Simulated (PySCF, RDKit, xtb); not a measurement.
Tautomers of CC(C)=O. All species are isolated molecules in the gas phase. One relaxed conformer stands for each flexible species; it need not be the lowest. Strings in code marks are SMILES.

Quantity: electronic energy of isomers of C3H6O relative to `CC(C)=O`, in kJ/mol. Force-field values (RDKit) are differences of steric energies, which aren't made for comparing isomers with other bonds.

Level 1: SVWN5/6-31G* // CAM-B3LYP-D3(BJ)/def2-TZVP (PySCF)
Level 2: HF/3-21G // CAM-B3LYP-D3(BJ)/def2-TZVP (PySCF)
Level 3: GFN2-xTB (xtb)
Level 4: UFF, relaxed from the DFT geometry (RDKit)

```tsv
species	level 2	level 3	level 4
`C=C(C)O` (C–C–O–H torsion 0°)	48.8	40.96	0.22
```

Q: What does level 1 give for each?

A: 
- `C=C(C)O` (C–C–O–H torsion 0°): 58.1
